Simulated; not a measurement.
LuBrO in space group P4/nmm (No. 129; Lu on 2c, Br on 2c, O on 2b), plane-wave PAW r²SCAN+D4. The conduction-band minimum lies at Γ, with 1 equivalent valley. Second derivatives d²E/dk² of the lowest band at one valley (eV·Å²), along Cartesian directions:

| direction | d²E/dk² |
|---|---|
| [100] | 19.57 |
| [010] | 19.57 |
| [001] | 2.273 |
| [110] | 19.58 |
| [101] | 10.92 |
| [011] | 10.92 |

Problem. Find the principal effective masses, the density-of-states mass and the conductivity mass.

Solution. Off-diagonal terms follow from H_xy = H[110] − (H_xx + H_yy)/2, and m*/mₑ = 7.620 eV·Å² over each eigenvalue: 0.39, 0.39, 3.4. One valley's DOS mass (m₁m₂m₃)^(1/3) = 0.80, conductivity mass 3/(Σ 1/mᵢ) = 0.55 mₑ.

Problem. What effective density of states Nc follows at 300 K for parabolic valleys?

Solution. Nc = 2.509e19 × 1 × (0.80)^(3/2) ≈ 1.8e19 cm⁻³.

A phase with this formula and space group has been measured at room temperature (as given in COD 2214421: Acta Crystallographica Section E 63, i156 (2007)). The cell was relaxed with r²SCAN+D4 under the symmetry of its start; its stability against distortions is not shown here. Scalar-relativistic: spin–orbit coupling is off unless named, which matters more the heavier the elements.

Potentials: the later of the program's two PAW sets.

Edges and masses are those of Kohn–Sham bands, whose gap is no quasiparticle gap.
